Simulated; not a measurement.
Input for the program: R-B3LYP/def2-TZVPPD on CHN (SMILES C#N). Files ending in .json are basis or fitting sets from the Basis Set Exchange.

Input:
```yaml
crystal:
  periodic: [false, false, false]
  atoms:
    - {symbol: C, position_ang: [0.57626914, 1.53751556, -0.61857918]}
    - {symbol: N, position_ang: [0.60171230, 1.15179999, 0.45781194]}
    - {symbol: H, position_ang: [0.55289692, 1.89771196, -1.62295007]}
basis:
  gaussian:
    orbitals: def2-TZVPPD.json
hamiltonian:
  xc: {name: B3LYP}
scf: {lower_state_search: off}
```

The log:

```
WARN dft: RAYON_NUM_THREADS=1 ignored (pool sized by the plan → 1); use --threads N
Functional definition: B3LYP
these checks for a lower state are left out or cut short: stability, starts, cluster_reference, orbital_swaps, neighbouring_geometries, increment
integrals: 0.01 GiB planned
412 factors; their error is unknown
mean field: 0.17 GiB planned
mean field evaluation 1: about -2539.4236 eV, gradient 4.4e1 eV
mean field evaluation 2: about -2531.3197 eV, gradient 7.2e1 eV
mean field evaluation 4: about -2543.2971 eV, gradient 2.2e0 eV
mean field evaluation 8: about -2543.3105 eV, gradient 2.5e-2 eV
mean field -2543.31048371 eV, -93.4649363587 hartree, gradient 6.8e-6 eV, S^2 0.000000; 0 other end points of the search recorded, 0 dependent functions left out
reference -2543.31066173 eV, -93.4649429006 hartree; 7, 7 occupied and 84, 84 virtual orbitals, 412 factors
Total energy: -2543.31066173 eV, -93.4649429006 hartree
Checks for a lower state left out: stability, starts, cluster_reference, orbital_swaps, neighbouring_geometries, increment
```

Self-consistency was reached.

Cost: roughly 0.6 core-seconds.
